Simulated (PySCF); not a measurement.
Two species compared at the same levels of theory.

First species: C5H8Cl (charge +1).
Z-matrix (Å and degrees, GFN2-xTB geometry), rows numbered from 1:
```
C 
C   1  1.3601
C   2  1.3967  1  121.68
C   3  1.4431  2  124.44  1  -179.69
C   4  1.5429  3  115.41  2   143.48
Cl  5  1.7849  4  107.56  3   -80.83
H   1  1.0794  2  121.42  3   179.54
H   1  1.0807  2  121.72  3     0.05
H   2  1.0831  1  119.75  3  -179.67
H   3  1.0861  2  117.96  1    -0.18
H   4  1.1029  3  105.48  2  -101.17
H   4  1.0938  3  112.47  2    14.84
H   5  1.0888  4  111.99  3    38.59
H   5  1.0889  4  110.56  3   162.03
```

Second species: C4H9P.
SMILES: `C(P1CC1)C`

Levels: wB97X-D/def2-SVPD for HOMO energy, LUMO energy, HOMO–LUMO gap, static isotropic polarisability and electronic spatial extent ⟨r²⟩ about the centre of nuclear charge; TDDFT wB97X-D/def2-SVPD for lowest singlet excitation; TDA wB97X-D/def2-SVPD for lowest triplet excitation (Tamm–Dancoff); GFN2-xTB for rotational constant A and rotational constant C. Geometries: GFN2-xTB. Each structure is a single optimised conformer of the isolated species, non-relativistic unless stated. Electronic properties by PySCF.

The conformers computed, where there is a choice (atom-mapped SMILES and torsion angles):
- `[CH2:1]=[CH:2][CH+:3][CH2:4][CH2:5][Cl:6]`: C1–C2–C3–C4 180°, C2–C3–C4–C5 143°, C3–C4–C5–Cl6 -81°
- `[CH3:1][CH2:2][P:3]1[CH2:4][CH2:5]1`: C1–C2–P3–C4 -93°

(1) Which has the higher T1 energy?

(2) Which of the two has the higher HOMO energy, and by how much?

(3) Which of the two has the higher rotational constant C, and by how much?

(4) Which has the higher LUMO energy?

(5) Which has the higher S1 energy?

(6) Which has the higher ⟨r²⟩?

(7) Which has the higher static isotropic polarisability?

(8) Which of the two has the higher rotational constant A, and by how much?

## Answers

(1) The second: 5.51 eV against 2.67 eV, a difference of 2.84 eV.

(2) The second: -8.85 eV against -14.31 eV, a difference of 5.46 eV.

(3) The second: 2.449 GHz against 1.103 GHz, a difference of 1.346 GHz.

(4) The second: 2.23 eV against -7.61 eV, a difference of 9.84 eV.

(5) The second: 6.55 eV against 3.12 eV, a difference of 3.43 eV.

(6) The first: 1012 bohr² against 603 bohr², a difference of 409 bohr².

(7) The first: 75.8 au against 72.5 au, a difference of 3.3 au.

(8) The second: 8.246 GHz against 6.394 GHz, a difference of 1.852 GHz.

On the first: In wavenumbers S1 is 25200 cm⁻¹ (1 eV = 8065.54 cm⁻¹). The vertical singlet–triplet gap S1 − T1 is 0.45 eV (TDDFT singlet less Tamm–Dancoff triplet; S1: HOMO−1→LUMO, weight 0.67; T1: HOMO−2→LUMO, weight 0.57).

On the second: In wavenumbers S1 is 52800 cm⁻¹ (1 eV = 8065.54 cm⁻¹). The polarisability is 10.74 Å³ as a volume (1 au = 0.148185 Å³), or 1.51 au for each of the 48 electrons.

Of two timed runs behind this (TDDFT wB97X-D/def2-SVPD; inputs of 14 atoms), the shorter took 17 s of wall time and the longer 21 s, on one thread of Arm Neoverse V2 (where recorded). Some hosts were shared, so the times are rough.
